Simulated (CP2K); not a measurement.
# C3O2 (carbon suboxide) at PBE0/6-311+G(d,p)

Aim: the energy change on altering one bond length of C3O2 (carbon suboxide) at PBE0/6-311+G**, from 2 runs. 

The results are computed with CP2K 2026.2.

2 further runs of the same task are left out: 2 that didn't finish.

## 1. The structure to begin with

The species is C3O2 (5 atoms), meant as a singlet with charge 0. SMILES: `O=C=C=C=O`. The shape is that of a PBE0-D4/def2-TZVP optimisation.

Bond lengths: O1–C2 1.155 Å, C2–C3 1.272 Å, C3–C4 1.272 Å, C4–O5 1.155 Å. Angles: O1–C2–C3 180.0°, C2–C3–C4 179.9°, C3–C4–O5 180.0°.

## 2. A single-point energy at PBE0/6-311+G(d,p)

The input, job.inp:

```
&FORCE_EVAL
   METHOD QS
   &DFT
      BASIS_SET_FILE_NAME ./6_311pgss.basis
      POTENTIAL_FILE_NAME POTENTIAL
      ! Quickstep
      &QS
         METHOD GAPW
         EPS_DEFAULT 1.0E-10
      &END QS
      ! plane-wave cutoff in Ry
      &MGRID
         CUTOFF 280
         REL_CUTOFF 50
         NGRIDS 4
      &END MGRID
      ! no periodic images
      &POISSON
         PERIODIC NONE
         POISSON_SOLVER MULTIPOLE
      &END POISSON
      ! SCF settings
      &SCF
         SCF_GUESS ATOMIC
         EPS_SCF 1.0E-07
         MAX_SCF 80
         ADDED_MOS 10
         &DIAGONALIZATION
            ALGORITHM STANDARD
         &END DIAGONALIZATION
         &MIXING
            METHOD DIRECT_P_MIXING
            ALPHA 0.4
         &END MIXING
      &END SCF
      ! functional
      &XC
         &XC_FUNCTIONAL
            &HYB_GGA_XC_PBEH
            &END HYB_GGA_XC_PBEH
         &END XC_FUNCTIONAL
         ! exact exchange
         &HF
            FRACTION 0.25
            &SCREENING
               EPS_SCHWARZ 1.0E-10
            &END SCREENING
            &MEMORY
               MAX_MEMORY 1050
            &END MEMORY
         &END HF
      &END XC
      ! extra output
      &PRINT
         &MOMENTS
            PERIODIC F
            REFERENCE COM
            MAX_MOMENT 1
         &END MOMENTS
         &MO ON
            ENERGIES T
            OCCUPATION_NUMBERS T
            NDIGITS 6
            &EACH
               QS_SCF 0
            &END EACH
            ADD_LAST NUMERIC
         &END MO
         &LOWDIN ON
         &END LOWDIN
         &HIRSHFELD OFF
         &END HIRSHFELD
      &END PRINT
   &END DFT
   &SUBSYS
      ! box in angstrom
      &CELL
         ABC 9.2 12.7 11.1
         PERIODIC NONE
      &END CELL
      &COORD
         O      0.309400    -2.066800     1.252900
         C      0.166300    -1.090000     0.652600
         C      0.008600    -0.014800    -0.008100
         C     -0.146600     1.060500    -0.669200
         O     -0.287900     2.037500    -1.269700
      &END COORD
      &TOPOLOGY
         &CENTER_COORDINATES
         &END CENTER_COORDINATES
      &END TOPOLOGY
      &KIND O
         BASIS_SET 6-311pGss
         POTENTIAL ALL
         LEBEDEV_GRID 194
         RADIAL_GRID 100
      &END KIND
      &KIND C
         BASIS_SET 6-311pGss
         POTENTIAL ALL
         LEBEDEV_GRID 194
         RADIAL_GRID 100
      &END KIND
   &END SUBSYS
&END FORCE_EVAL

&GLOBAL
   PROJECT_NAME job
   RUN_TYPE ENERGY
   PRINT_LEVEL MEDIUM
&END GLOBAL
```

Launch:

```console
OMP_NUM_THREADS=1 cp2k.psmp -i job.inp > job.out 2>&1
```

Standard output, shortened:

```text
CP2K| version string:                                       CP2K version 2026.2
[...]
 GLOBAL| Method name                                                        CP2K
[...]
 GLOBAL| Run type                                                         ENERGY
[...]
 DFT| Spin restricted Kohn-Sham (RKS) calculation                            RKS
 DFT| Multiplicity                                                             1
[...]
 DFT| Charge                                                                   0
[...]
 FUNCTIONAL| HYB_GGA_XC_PBEH:
[...]
 QS| Method:                                                                GAPW
[...]
 QS| Density cutoff [a.u.]:                                                140.0
[...]
 QS| Relative density cutoff [a.u.]:                                        25.0
[...]
                             - Atoms:                                          5
[...]
                             - Spherical basis functions:                    110
[...]
 Number of electrons:                                                         34
[...]
     1 P_Mix/Diag. 0.40E+00    4.8    19.55569264      -265.6340625321 -2.66E+02
[...]
    20 DIIS/Diag.  0.64E-07    1.8     0.00000005      -264.5034188112 -1.14E-13
  *** SCF run converged in    20 steps ***
[...]
  Overlap energy of the core charge distribution:               0.00004775527088
  Self energy of the core charge distribution:               -233.15848031289073
  Core Hamiltonian energy:                                    -34.96478923337249
  Hartree energy:                                              49.24082756176504
  Exchange-correlation energy:                                 -9.17875011548329
  Hartree-Fock Exchange energy:                                -7.97296574863362
[...]
                     Mulliken Population Analysis
 #  Atom  Element  Kind  Atomic population                           Net charge
       1     O        1          8.188744                             -0.188744
       2     C        2          7.060670                             -1.060670
       3     C        2          3.500764                              2.499236
       4     C        2          7.061045                             -1.061045
       5     O        1          8.188776                             -0.188776
 # Total charge                             34.000000                 -0.000000
[...]
 *** WARNING in population_analyses.F:191 :: Overlap matrix exhibits    ***
 *** linear dependencies. At least some eigenvalues have been quenched. ***
[...]
  Dipole moment [Debye]
    X=  0.5713045E-03 Y= -0.6124979E-03 Z=  0.1060864E-03  Total=      0.0008443
 ENERGY| Total FORCE_EVAL ( QS ) energy [hartree]           -264.503418811220740
[...]
```

Run time: 40 s. Hardware: 1 thread of Arm Neoverse V1, shared host; peak memory 0.78 GiB.

## 3. The distorted shape at the same level

The input, molecule.xyz:

```xyz
5

O      0.423875    -2.848205     1.733119
C      0.166300    -1.090000     0.652600
C      0.008600    -0.014800    -0.008100
C     -0.146600     1.060500    -0.669200
O     -0.287900     2.037500    -1.269700
```

The input, gas.inp:

```
&GLOBAL
 PROJECT gas
 RUN_TYPE ENERGY
 PRINT_LEVEL MEDIUM
&END GLOBAL
&FORCE_EVAL
 METHOD QS
 &DFT
  BASIS_SET_FILE_NAME ./6_311pgss.basis
  POTENTIAL_FILE_NAME POTENTIAL
  ! Quickstep
  &QS
   METHOD GAPW
   EPS_DEFAULT 1.0E-10
  &END QS
  &MGRID
   CUTOFF 280
   REL_CUTOFF 50
   NGRIDS 4
  &END MGRID
  &POISSON
   PERIODIC NONE
   POISSON_SOLVER MULTIPOLE
  &END POISSON
  &SCF
   SCF_GUESS ATOMIC
   EPS_SCF 1.0E-06
   MAX_SCF 40
   &OT
    MINIMIZER CG
    PRECONDITIONER FULL_SINGLE_INVERSE
    LINESEARCH 3PNT
   &END OT
   &OUTER_SCF
    EPS_SCF 1.0E-06
    MAX_SCF 10
   &END OUTER_SCF
  &END SCF
  ! exchange and correlation
  &XC
   &XC_FUNCTIONAL
    &HYB_GGA_XC_PBEH
    &END HYB_GGA_XC_PBEH
   &END XC_FUNCTIONAL
   ! exact exchange
   &HF
    FRACTION 0.25
    &SCREENING
     EPS_SCHWARZ 1.0E-10
    &END SCREENING
    &MEMORY
     MAX_MEMORY 1050
    &END MEMORY
   &END HF
  &END XC
  ! extra output
  &PRINT
   &MOMENTS
    PERIODIC F
    REFERENCE COM
    MAX_MOMENT 1
   &END MOMENTS
   &MO_CUBES
    NLUMO 5
    NHOMO -1
    WRITE_CUBE F
   &END MO_CUBES
   &LOWDIN ON
   &END LOWDIN
   &HIRSHFELD OFF
   &END HIRSHFELD
   &MO_MOLDEN ON
    NDIGITS 8
    NLUMO 5
   &END MO_MOLDEN
  &END PRINT
 &END DFT
 &SUBSYS
  &CELL
   ABC 9.3 13.5 11.6
   PERIODIC NONE
  &END CELL
  &TOPOLOGY
   COORD_FILE_NAME molecule.xyz
   COORD_FILE_FORMAT XYZ
   &CENTER_COORDINATES
   &END CENTER_COORDINATES
  &END TOPOLOGY
  &KIND O
   BASIS_SET 6-311pGss
   POTENTIAL ALL
   LEBEDEV_GRID 194
   RADIAL_GRID 100
  &END KIND
  &KIND C
   BASIS_SET 6-311pGss
   POTENTIAL ALL
   LEBEDEV_GRID 194
   RADIAL_GRID 100
  &END KIND
 &END SUBSYS
&END FORCE_EVAL
```

Launch:

```console
OMP_NUM_THREADS=1 cp2k.psmp -i gas.inp -o gas.out
```

Standard output, shortened:

```text
CP2K| version string:                                       CP2K version 2026.2
[...]
 GLOBAL| Method name                                                        CP2K
[...]
 GLOBAL| Run type                                                         ENERGY
[...]
 DFT| Spin restricted Kohn-Sham (RKS) calculation                            RKS
 DFT| Multiplicity                                                             1
[...]
 DFT| Charge                                                                   0
[...]
 FUNCTIONAL| HYB_GGA_XC_PBEH:
[...]
 QS| Method:                                                                GAPW
[...]
 QS| Density cutoff [a.u.]:                                                140.0
[...]
 QS| Relative density cutoff [a.u.]:                                        25.0
[...]
                             - Atoms:                                          5
[...]
                             - Spherical basis functions:                    110
[...]
 Number of electrons:                                                         34
[...]
     1 OT CG       0.64E-01    4.7     0.50390213      -243.6621368706 -2.44E+02
[...]
     6 OT CG       0.24E-02    1.9     0.00000090      -264.2084789540 -7.79E-10
  *** SCF run converged in     6 steps ***
[...]
  Overlap energy of the core charge distribution:               0.00004044492621
  Self energy of the core charge distribution:               -233.15848031289073
  Core Hamiltonian energy:                                    -35.86107346040662
  Hartree energy:                                              50.19493192184175
  Exchange-correlation energy:                                 -8.96195089509696
  Hartree-Fock Exchange energy:                                -7.88607113769485
[...]
 *** WARNING in population_analyses.F:191 :: Overlap matrix exhibits    ***
 *** linear dependencies. At least some eigenvalues have been quenched. ***
[...]
  Dipole moment [Debye]
    X= -0.6697354E+00 Y=  0.4537620E+01 Z= -0.2798788E+01  Total=      5.3732445
[...]
 HOMO - LUMO gap [eV] :    3.851635
 ENERGY| Total FORCE_EVAL ( QS ) energy [hartree]           -264.208478954004534
[...]
```

Run time: 17 min. Hardware: 1 thread of Arm Neoverse V1, shared host; peak memory 0.79 GiB.

## 4. Outcome

At PBE0/6-311+G**:

```
                                                         quantity          value
                                        first shape: total energy  -264.50342 Eh
                                       first shape: dipole moment         0.00 D
                                         first shape: HOMO energy       -8.45 eV
                                         first shape: LUMO energy       -1.85 eV
                                       first shape: HOMO–LUMO gap        6.60 eV
                                    distorted shape: total energy  -264.20848 Eh
                                   distorted shape: dipole moment         5.37 D
                                     distorted shape: HOMO energy       -7.99 eV
                                     distorted shape: LUMO energy       -4.14 eV
                                   distorted shape: HOMO–LUMO gap        3.85 eV
energy change with the O1–C2 bond stretched from 1.155 to 2.080 Å       8.026 eV
```

One bond (distorted shape) is far stretched, which a spin-restricted single reference describes badly; a broken-symmetry solution may lie lower. With the O1–C2 bond stretched from 1.155 to 2.080 Å the energy rises by 8.03 eV (774 kJ/mol). The first shape isn't relaxed at this level, so the change isn't measured from a minimum. A restricted reference can't describe the breaking bond well at this length.
